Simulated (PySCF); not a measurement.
PySCF input (MN15/def2-TZVPD):

```python
from pyscf import gto, scf, dft

mol = gto.M(
    atom='''
    N    -0.00000000   -0.00000000   -0.43758825
    N     0.00000000    0.00000000    0.64838676
    H    -0.00000000   -0.00000000   -1.47558960
    ''',
    basis='def2-tzvpd',
    charge=1,
    spin=0,
    verbose=4,
)

mf = dft.RKS(mol, xc='mn15').density_fit(auxbasis='def2-universal-jkfit')
mf.grids.level = 4
mf.conv_tol = 1e-9
mf.max_cycle = 100
mf.max_memory = 1500
mf.kernel()
if not mf.converged:
    mf = mf.newton()
    mf.kernel(mf.make_rdm1())
mf.analyze()
```

End of the output:

```
Extra cycle  E= -109.644247543583  delta_E= 6.82e-13  |g|= 1.46e-06  |ddm|= 2.11e-06
converged SCF energy = -109.644247543583
**** SCF Summaries ****
Total Energy =                        -109.644247543582551
Nuclear Repulsion Energy =              29.189509165966559
One-electron Energy =                 -200.529612621214852
Two-electron Energy =                   61.695855911665731
Two-electron Coulomb Energy =           75.331267811672873
DFT Exchange-Correlation Energy =      -13.635411900007142
HOMO-LUMO gap [eV] =                    14.044330314257719
**** MO energy ****
MO #1   energy= -14.587834495129   occ= 2
MO #2   energy= -14.5848707541525  occ= 2
MO #3   energy= -1.53349995930721  occ= 2
MO #4   energy= -1.12617672332989  occ= 2
MO #5   energy= -0.875693559695656 occ= 2
MO #6   energy= -0.875693559695588 occ= 2
MO #7   energy= -0.853131660538204 occ= 2
MO #8   energy= -0.337012036791904 occ= 0
MO #9   energy= -0.337012036791898 occ= 0
MO #10  energy= -0.207134919650809 occ= 0
MO #11  energy= -0.117648348514507 occ= 0
MO #12  energy= -0.0353160512607616 occ= 0
MO #13  energy= -0.0353160512607545 occ= 0
MO #14  energy= -0.0123713782164238 occ= 0
MO #15  energy= 0.056159320354709  occ= 0
MO #16  energy= 0.0713269704496521 occ= 0
MO #17  energy= 0.0713269749239138 occ= 0
MO #18  energy= 0.123616046689109  occ= 0
MO #19  energy= 0.123616046689134  occ= 0
MO #20  energy= 0.134670599197384  occ= 0
MO #21  energy= 0.150228489018363  occ= 0
MO #22  energy= 0.246099913509511  occ= 0
MO #23  energy= 0.246099913509546  occ= 0
MO #24  energy= 0.264860908526412  occ= 0
MO #25  energy= 0.264860923103538  occ= 0
MO #26  energy= 0.285905225972353  occ= 0
MO #27  energy= 0.285905225972393  occ= 0
MO #28  energy= 0.339586789635032  occ= 0
MO #29  energy= 0.390168105415086  occ= 0
MO #30  energy= 0.502699071495005  occ= 0
MO #31  energy= 0.585103496820999  occ= 0
MO #32  energy= 0.585103496821089  occ= 0
MO #33  energy= 0.592444844070707  occ= 0
MO #34  energy= 0.674952989908061  occ= 0
MO #35  energy= 0.810490343528117  occ= 0
MO #36  energy= 0.810490424987068  occ= 0
MO #37  energy= 0.880551839968206  occ= 0
MO #38  energy= 1.00449369433239   occ= 0
MO #39  energy= 1.00449369433241   occ= 0
MO #40  energy= 1.17062347968048   occ= 0
MO #41  energy= 1.17062356888292   occ= 0
MO #42  energy= 1.24944203117925   occ= 0
MO #43  energy= 1.24944203117929   occ= 0
MO #44  energy= 1.42498212329458   occ= 0
MO #45  energy= 1.47962609418385   occ= 0
MO #46  energy= 1.72003599822982   occ= 0
MO #47  energy= 1.72003599822984   occ= 0
MO #48  energy= 1.96017909429331   occ= 0
MO #49  energy= 1.96017909429334   occ= 0
MO #50  energy= 1.96226562570559   occ= 0
MO #51  energy= 2.20609141325408   occ= 0
MO #52  energy= 2.24651095883181   occ= 0
MO #53  energy= 2.24651095883187   occ= 0
MO #54  energy= 2.33660314551535   occ= 0
MO #55  energy= 2.37991330692779   occ= 0
MO #56  energy= 2.85654713381024   occ= 0
MO #57  energy= 3.08493778277709   occ= 0
MO #58  energy= 3.08493809893665   occ= 0
MO #59  energy= 3.17674248485541   occ= 0
MO #60  energy= 3.17674248485545   occ= 0
MO #61  energy= 3.43444916937394   occ= 0
MO #62  energy= 3.43444916937394   occ= 0
MO #63  energy= 3.65055402679988   occ= 0
MO #64  energy= 3.65055402679989   occ= 0
MO #65  energy= 3.66294998351418   occ= 0
MO #66  energy= 4.03055567293789   occ= 0
MO #67  energy= 4.03055764357509   occ= 0
MO #68  energy= 4.08466366342895   occ= 0
MO #69  energy= 4.08466366342895   occ= 0
MO #70  energy= 4.16010454978898   occ= 0
MO #71  energy= 4.16010728754009   occ= 0
MO #72  energy= 4.19092745860437   occ= 0
MO #73  energy= 4.46019337621145   occ= 0
MO #74  energy= 4.46019360903227   occ= 0
MO #75  energy= 4.66125737275738   occ= 0
MO #76  energy= 4.66125737275743   occ= 0
MO #77  energy= 4.80397660792686   occ= 0
MO #78  energy= 5.82237639600453   occ= 0
MO #79  energy= 5.82237639600456   occ= 0
MO #80  energy= 5.86831072856991   occ= 0
MO #81  energy= 6.26454821811222   occ= 0
MO #82  energy= 30.2922114101883   occ= 0
MO #83  energy= 30.9518921107504   occ= 0
 ** Mulliken pop on meta-lowdin orthogonal AOs  **
 ** Mulliken pop  **
pop of  0 N 1s            1.99978
pop of  0 N 2s            1.18416
pop of  0 N 3s            0.01095
pop of  0 N 4s            0.00102
pop of  0 N 5s            0.00047
pop of  0 N 6s            0.00007
pop of  0 N 2px           1.14600
pop of  0 N 2py           1.14600
pop of  0 N 2pz           1.24276
pop of  0 N 3px           0.00418
pop of  0 N 3py           0.00418
pop of  0 N 3pz           0.00933
pop of  0 N 4px           0.00028
pop of  0 N 4py           0.00028
pop of  0 N 4pz           0.00137
pop of  0 N 3dxy          0.00000
pop of  0 N 3dyz          0.00193
pop of  0 N 3dz^2         0.00701
pop of  0 N 3dxz          0.00193
pop of  0 N 3dx2-y2       0.00000
pop of  0 N 4dxy          0.00000
pop of  0 N 4dyz          0.00059
pop of  0 N 4dz^2         0.00028
pop of  0 N 4dxz          0.00059
pop of  0 N 4dx2-y2       0.00000
pop of  0 N 5dxy          0.00000
pop of  0 N 5dyz          0.00108
pop of  0 N 5dz^2         0.00088
pop of  0 N 5dxz          0.00108
pop of  0 N 5dx2-y2       0.00000
pop of  0 N 4f-3          0.00000
pop of  0 N 4f-2          0.00000
pop of  0 N 4f-1          0.00113
pop of  0 N 4f+0          0.00425
pop of  0 N 4f+1          0.00113
pop of  0 N 4f+2          0.00000
pop of  0 N 4f+3          0.00000
pop of  1 N 1s            1.99979
pop of  1 N 2s            1.59740
pop of  1 N 3s            0.01061
pop of  1 N 4s            0.00099
pop of  1 N 5s            0.00065
pop of  1 N 6s            0.00007
pop of  1 N 2px           0.83123
pop of  1 N 2py           0.83123
pop of  1 N 2pz           1.31846
pop of  1 N 3px           0.00632
pop of  1 N 3py           0.00632
pop of  1 N 3pz           0.00829
pop of  1 N 4px           0.00004
pop of  1 N 4py           0.00004
pop of  1 N 4pz           0.00242
pop of  1 N 3dxy          0.00000
pop of  1 N 3dyz          0.00529
pop of  1 N 3dz^2         0.01264
pop of  1 N 3dxz          0.00529
pop of  1 N 3dx2-y2       0.00000
pop of  1 N 4dxy          0.00000
pop of  1 N 4dyz          0.00010
pop of  1 N 4dz^2         0.00099
pop of  1 N 4dxz          0.00010
pop of  1 N 4dx2-y2       0.00000
pop of  1 N 5dxy          0.00000
pop of  1 N 5dyz          0.00019
pop of  1 N 5dz^2         0.00063
pop of  1 N 5dxz          0.00019
pop of  1 N 5dx2-y2       0.00000
pop of  1 N 4f-3          0.00000
pop of  1 N 4f-2          0.00000
pop of  1 N 4f-1          0.00023
pop of  1 N 4f+0          0.00093
pop of  1 N 4f+1          0.00023
pop of  1 N 4f+2          0.00000
pop of  1 N 4f+3          0.00000
pop of  2 H 1s            0.56120
pop of  2 H 2s            0.01102
pop of  2 H 3s            0.00767
pop of  2 H 2px           0.00026
pop of  2 H 2py           0.00026
pop of  2 H 2pz           0.00102
pop of  2 H 3px           0.00115
pop of  2 H 3py           0.00115
pop of  2 H 3pz           0.00288
 ** Mulliken atomic charges  **
charge of    0N =      0.22728
charge of    1N =      0.35933
charge of    2H =      0.41339

WARN: System has nonzero charge 1; the dipole moment is origin-dependent.
Location of origin: [0. 0. 0.]

Dipole moment(X, Y, Z, Debye):  0.00000, -0.00000, -3.09636
```

It need not be the lowest isomer of its formula.
